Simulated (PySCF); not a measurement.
# SiHClF (SMILES F[SiH]Cl): UCCSD(T)/STO-3G

What is the vertical ionisation energy of SiHClF at UCCSD(T)/STO-3G? Input form: a Python script.

The calculation is run with PySCF 2.14.0.

4 further runs of the same task are left out: 4 set aside as unsound or not needed.

## 1. The structure to begin with

The species is SiHClF (4 atoms), meant as a doublet with charge 0. SMILES: `F[SiH]Cl`. The coordinates come from a GFN2-xTB relaxation.

Bond lengths: F1–Si2 1.620 Å, Si2–Cl3 2.009 Å, Si2–H4 1.445 Å. Angles: F1–Si2–Cl3 105.9°, F1–Si2–H4 102.9°, Cl3–Si2–H4 115.7°.

## 2. The energy at UCCSD(T)/STO-3G

job.py reads:

```python
from pyscf import gto, scf, cc

molecule = gto.Mole()
molecule.atom = '''
F     -1.876404    -0.646872     2.007834
Si    -0.387186    -0.421806    -0.656566
Cl     3.274196    -1.033000     0.142618
H     -1.010607     2.101678    -1.493885
'''
molecule.basis = 'sto-3g'
molecule.verbose = 3
molecule.charge = 0
molecule.spin = 1
molecule.max_memory = 1860
molecule.unit = 'bohr'
molecule.build()

hf = scf.UHF(molecule)
hf.conv_tol = 1e-10
hf.kernel()
if not hf.converged:
    hf = hf.newton().run(hf.mo_coeff, hf.mo_occ)

mycc = cc.CCSD(hf, frozen=11)
mycc.kernel()
e_t = mycc.ccsd_t()
e_tot = mycc.e_tot + e_t
print('E(%s) = %.9f' % ('CCSD(T)', e_tot))
```

Run with:

```console
$ OMP_NUM_THREADS=1 python job.py
```

Standard output:

```text
converged SCF energy = -838.821379562452  <S^2> = 0.75269527  2S+1 = 2.0026935
E(UCCSD) = -838.8838376100759  E_corr = -0.0624580476243863
UCCSD(T) correction = -0.00304162343420747
E(CCSD(T)) = -838.886879234
```

Wall time 0.66 s (1 thread of Intel Xeon Platinum 8488C (Sapphire Rapids), shared host); peak memory 0.11 GiB.

## 3. The singlet cation

input.py reads:

```python
from pyscf import gto, scf, cc

mol = gto.M(
    atom='''
F     -0.992950    -0.342310     1.062500
Si    -0.204890    -0.223210    -0.347440
Cl     1.732630    -0.546640     0.075470
H     -0.534790     1.112160    -0.790530
''',
    spin=0,
    charge=1,
    basis='sto-3g',
    max_memory=1860,
    verbose=4,
)

mf = scf.RHF(mol)
mf.conv_tol = 1e-10
mf.kernel()
if not mf.converged:
    mf = mf.newton().run(mf.mo_coeff, mf.mo_occ)

mycc = cc.CCSD(mf, frozen=11)
mycc.kernel()
e_t = mycc.ccsd_t()
e_final = mycc.e_tot + e_t
print('E = %.10f Eh' % e_final)
```

Run with:

```console
$ OMP_NUM_THREADS=1 python input.py
```

Standard output:

```text
PySCF version 2.14.0

[INPUT] num. atoms = 4
[INPUT] num. electrons = 40
[INPUT] charge = 1
[INPUT] spin (= nelec alpha-beta = 2S) = 0
[INPUT] symmetry False subgroup None
[INPUT] Mole.unit = angstrom
[INPUT] Symbol           X                Y                Z      unit          X                Y                Z       unit  Magmom
[INPUT]  1 F     -0.992950000000  -0.342310000000   1.062500000000 AA   -1.876403555387  -0.646872149700   2.007834007350 Bohr   0.0
[INPUT]  2 Si    -0.204890000000  -0.223210000000  -0.347440000000 AA   -0.387185985662  -0.421805768264  -0.656566444719 Bohr   0.0
[INPUT]  3 Cl     1.732630000000  -0.546640000000   0.075470000000 AA    3.274196175205  -1.032999888732   0.142617630621 Bohr   0.0
[INPUT]  4 H     -0.534790000000   1.112160000000  -0.790530000000 AA   -1.010606634156   2.101677806696  -1.493885193252 Bohr   0.0

[... 48 lines left out ...]
converged SCF energy = -838.563093394444
[... 12 lines left out ...]
Init t2, MP2 energy = -838.643887653052  E_corr(MP2) -0.0807942586079427
[... 15 lines left out ...]
CCSD converged
[... 2 lines left out ...]
E = -838.6730658998 Eh
```

It took 0.64 s on 1 thread of Intel Xeon Platinum 8488C (Sapphire Rapids), shared host; peak memory 0.11 GiB.

## 4. Summary of results

At UCCSD(T)/STO-3G, 11 core orbitals frozen:

| quantity | value |
| --- | --- |
| doublet SiHClF: total energy | -838.88688 Eh |
| doublet SiHClF: dipole moment (Hartree–Fock density) | 2.86 D |
| doublet SiHClF: HOMO energy (Hartree–Fock orbitals) (highest over α and β) | -7.46 eV |
| doublet SiHClF: LUMO energy (Hartree–Fock orbitals) (lowest over α and β) | 4.53 eV |
| doublet SiHClF: correlation energy (11 core orbitals frozen) | -65.5 mEh |
| doublet SiHClF: (T) correction | -3.04 mEh |
| doublet SiHClF: ⟨S²⟩ of the reference determinant | 0.753 |
| doublet SiHClF: T1 diagnostic | 0.014 |
| singlet cation: total energy | -838.67307 Eh |
| singlet cation: HOMO energy (Hartree–Fock orbitals) | -18.20 eV |
| singlet cation: LUMO energy (Hartree–Fock orbitals) | -6.42 eV |
| singlet cation: HOMO–LUMO gap (Hartree–Fock orbitals) | 11.78 eV |
| singlet cation: correlation energy (11 core orbitals frozen) | -110.0 mEh |
| singlet cation: (T) correction | -9.41 mEh |
| singlet cation: T1 diagnostic | 0.031 |
| vertical ionisation energy (to the singlet cation) | 5.818 eV |

What this shows: Removing an electron at fixed nuclei costs 5.82 eV (561 kJ/mol). Only the singlet of the ionised species was computed; a triplet could lie lower. In a minimal basis such a difference can be off by several eV, whatever the method. Mulliken charges (doublet SiHClF) of the mean-field density run from -0.40 on Cl3 to +0.84 on Si2; they depend strongly on the basis. The triples (doublet SiHClF) make up 4.6 % of the correlation energy. The T1 diagnostic (singlet cation) of 0.031 is above the customary mark for such species, so a single reference may not serve.
